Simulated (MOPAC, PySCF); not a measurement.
C2H4O2, SMILES `CC(=O)O` (O–C–O–H torsion 0°), neutral singlet in the gas phase. 

Cartesian coordinates (Å):
```xyz
8

C     -0.9550     0.1031    -0.1083
C      0.4554    -0.2876     0.2255
O      0.7891    -1.2171     0.9116
O      1.3532     0.5496    -0.3499
H     -1.1463     1.1222     0.2300
H     -1.6456    -0.5851     0.3695
H     -1.0967     0.0867    -1.1897
H      2.2347     0.2370    -0.0923
```
Charge 0, multiplicity 1.

All levels are single points at this geometry (B3LYP-D3(BJ)/def2-TZVP); Pople sets use spherical d functions. Orbital energies aren't observables, and empty levels follow the basis.

SVWN5/6-31G* in PySCF gives gap (eV) = 5.44.

Estimate the gap (eV) from each of these levels: B3LYP-D3(BJ)/def2-TZVP in PySCF; B3LYP/6-311+G** in PySCF; B3LYP/6-31G* in PySCF; BP86/6-31G* in PySCF; M06-2X/6-31G* in PySCF; HF/STO-3G in PySCF; AM1 in MOPAC; PM7 in MOPAC.


```tsv
level	gap (eV)
B3LYP-D3(BJ)/def2-TZVP in PySCF	7.79
B3LYP/6-311+G** in PySCF	7.73
B3LYP/6-31G* in PySCF	7.82
BP86/6-31G* in PySCF	5.52
M06-2X/6-31G* in PySCF	11.21
HF/STO-3G in PySCF	17.90
AM1 in MOPAC	12.76
PM7 in MOPAC	12.11
```
